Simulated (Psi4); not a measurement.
**C3H4 (cyclopropene): OMP2/aug-cc-pVDZ (density fitting for correlation)**

What is the vertical electron affinity of C3H4 (cyclopropene) at OMP2/aug-cc-pVDZ (density fitting for correlation)? 

Program for the calculation: Psi4 1.11.

1 further run of the same task is left out (set aside as unsound or not needed).

**1. The system as given**

C3H4: 7 atoms, total charge 0, spin state singlet. As SMILES, `C1=CC1`. Geometry: relaxed at PBE0-D4/def2-TZVP.

Bond lengths: C1–C2 1.287 Å, C1–C3 1.498 Å, C2–C3 1.498 Å, C1–H4 1.076 Å, C2–H5 1.076 Å, C3–H6 1.091 Å, C3–H7 1.091 Å. Some angles: C1–C2–C3 64.6°, C2–C1–C3 64.6°, C1–C3–C2 50.9°, C1–C2–H5 149.8°, C3–C2–H5 145.6°, C2–C1–H4 149.8°, C3–C1–H4 145.6°, C1–C3–H6 119.6°, C1–C3–H7 119.6°, C2–C3–H6 119.6°.

**2. The energy at OMP2/aug-cc-pVDZ (density fitting for correlation)**

Input file c3h4.dat:

```
memory 2.2 GB

molecule molecule1 {
  0 1
  C     -1.42124412    -0.46965363    -0.71180314
  C      0.40623443     1.05529866    -1.21180577
  C      0.64458558    -0.37191700     1.22159456
  H     -3.20325586    -1.30678341    -1.22280398
  H      1.26736372     2.42376273    -2.44600480
  H      0.32208492     0.60097070     3.00946444
  H      1.98423133    -1.93167804     1.36133980
  units bohr
  symmetry c1
}

set basis aug-cc-pVDZ
set reference rhf
set puream true
set e_convergence 1e-09
set d_convergence 1e-08
set scf_type pk
set num_frozen_docc 3

energy_value, wavefunction = energy("omp2", return_wfn=True)
print_variables()
```

The run is started by

```console
$ psi4 c3h4.dat c3h4.out -n 1
```

c3h4.out, shortened:

```text
[...]
  Running in c1 symmetry.
[...]
  Nuclear repulsion =   64.112493733963035
[...]
  Multiplicity = 1
[...]
  Nalpha       = 11
  Nbeta        = 11
[...]
    Number of basis functions: 105
[...]
   @RHF iter   1:  -115.74702397565819   -4.82385e-01   3.65309e-03 ADIIS/DIIS
[...]
   @RHF iter  10:  -115.83650228661736   -1.08855e-11   3.92614e-09 DIIS
[...]
    Orbital Energies [Eh]
    ---------------------
    Doubly Occupied:
       1A    -11.250657     2A    -11.248421     3A    -11.244587
       4A     -1.165554     5A     -0.824390     6A     -0.767241
       7A     -0.681602     8A     -0.596484     9A     -0.493630
      10A     -0.422154    11A     -0.357399
[...]
  @RHF Final Energy:  -115.83650228661736
   => Energetics <=
    Nuclear Repulsion Energy =             64.1124937339630350
    One-Electron Energy =                -281.7937544055665171
    Two-Electron Energy =                 101.8447583849861076
    Total Energy =                       -115.8365022866173604
[...]
 Multipole Moments:
 ------------------------------------------------------------------------------------
     Multipole            Electronic (a.u.)      Nuclear  (a.u.)        Total (a.u.)
 ------------------------------------------------------------------------------------
 L = 1.  Multiply by 2.5417464519 to convert [e a0] to [Debye]
 Dipole X            :         -0.4729304            0.3856001           -0.0873303
 Dipole Y            :          0.2728743           -0.2224843            0.0503900
 Dipole Z            :         -0.8962672            0.7307669           -0.1655004
 Magnitude           :                                                    0.1937940
[...]
	Warning: cc_lambda option is changed to TRUE
	For this residual convergence, default PCG convergence is:     1.00e-07
[...]
	DF-MP2 Total Energy (a.u.)         :  -116.24885995866454
[...]
	DF-MP2 Total Energy (a.u.)         :  -116.25272072308802
[...]
	DF-OMP2 Total Energy (a.u.)        :  -116.25272072308762
[...]
```

Wall time 32 s (1 thread of Intel Xeon Platinum 8175M at 2.50GHz (Skylake/Cascade Lake), shared host); peak memory 0.43 GiB.

**3. The doublet anion, same level**

Input file calc.inp:

```
memory 2.2 GB

molecule {
  -1 2
  C     -0.752090    -0.248530    -0.376670
  C      0.214970     0.558440    -0.641260
  C      0.341100    -0.196810     0.646440
  H     -1.695090    -0.691520    -0.647080
  H      0.670660     1.282600    -1.294370
  H      0.170440     0.318020     1.592540
  H      1.050010    -1.022200     0.720390
  symmetry c1
  no_reorient
  no_com
}

set basis aug-cc-pVDZ
set reference uhf
set puream true
set e_convergence 1e-09
set d_convergence 1e-08
set scf_type pk
set num_frozen_docc 3
set maxiter 100

energy("omp2")
print_variables()
```

The run is started by

```console
$ psi4 -i calc.inp -o calc.out -n 1
```

calc.out, shortened:

```text
[...]
  Running in c1 symmetry.
[...]
  Nuclear repulsion =   64.112493711741237
[...]
  Multiplicity = 2
[...]
  Nalpha       = 12
  Nbeta        = 11
[...]
    Number of basis functions: 105
[...]
   @UHF iter   1:  -115.48948878228602   -2.24850e-01   5.86356e-03 DIIS/ADIIS
[...]
   @UHF iter  15:  -115.79262768275376   -5.89750e-12   6.03464e-09 DIIS
[...]
   @S^2 Observed:                7.500445579E-01
[...]
  @UHF Final Energy:  -115.79262768275376
   => Energetics <=
    Nuclear Repulsion Energy =             64.1124937117412372
    One-Electron Energy =                -284.2179566081642292
    Two-Electron Energy =                 104.3128352136692172
    Total Energy =                       -115.7926276827537606
  UHF NO Occupations:
  HONO-2 :   10  A 1.9999933
  HONO-1 :   11  A 1.9999872
  HONO-0 :   12  A 1.0000000
  LUNO+0 :   13  A 0.0000128
  LUNO+1 :   14  A 0.0000067
[...]
 Multipole Moments:
 ------------------------------------------------------------------------------------
     Multipole            Electronic (a.u.)      Nuclear  (a.u.)        Total (a.u.)
 ------------------------------------------------------------------------------------
 L = 1.  Multiply by 2.5417464519 to convert [e a0] to [Debye]
 Dipole X            :          3.2748185           -1.8521206            1.4226979
 Dipole Y            :         -1.8891217            1.0686401           -0.8204815
 Dipole Z            :          6.2057117           -3.5100907            2.6956211
 Magnitude           :                                                    3.1565222
[...]
	Warning: cc_lambda option is changed to TRUE
	For this residual convergence, default PCG convergence is:     1.00e-07
[...]
	DF-SCS-MP2 Total Energy (a.u.)     :  -116.20390858551234
	DF-SOS-MP2 Total Energy (a.u.)     :  -116.20133644572525
[...]
	DF-SCS-OMP2 Total Energy (a.u.)    :  -116.20733143424607
	DF-SOS-OMP2 Total Energy (a.u.)    :  -116.17203312178215
	DF-SCS(N)-OMP2 Total Energy (a.u.) :  -115.97354353108109
[...]
	DF-OMP2 Total Energy (a.u.)        :  -116.21378394575450
[...]
```

It took 2.3 min on 1 thread of Intel Xeon Platinum 8175M at 2.50GHz (Skylake/Cascade Lake), shared host; peak memory 0.43 GiB.

**4. Results**

At OMP2/aug-cc-pVDZ (density fitting for correlation), 3 core orbitals frozen:

| quantity | value |
| --- | --- |
| singlet C3H4: total energy | -116.25272 Eh |
| singlet C3H4: HOMO energy (Hartree–Fock orbitals) | -9.73 eV |
| singlet C3H4: LUMO energy (Hartree–Fock orbitals) | 1.05 eV |
| singlet C3H4: HOMO–LUMO gap (Hartree–Fock orbitals) | 10.78 eV |
| singlet C3H4: correlation energy (3 core orbitals frozen) | -416.2 mEh |
| doublet anion: total energy | -116.21378 Eh |
| doublet anion: HOMO energy (Hartree–Fock orbitals) (highest over α and β) | 1.18 eV |
| doublet anion: LUMO energy (Hartree–Fock orbitals) (lowest over α and β) | 3.06 eV |
| doublet anion: correlation energy (3 core orbitals frozen) | -421.2 mEh |
| doublet anion: ⟨S²⟩ of the reference determinant | 0.750 |
| vertical electron affinity (to the doublet anion) | -1.060 eV |

In words: The anion lies 1.06 eV (24 kcal/mol) above the neutral: the electron isn't bound at this level, and such a value depends on the basis. With no_com the log's rotational constants are taken about the origin, not the centre of mass, so they aren't the molecule's. The HOMO (doublet anion) lies at positive energy, 1.18 eV: the electron is unbound at this level or held by a compact basis; values depend on the basis.
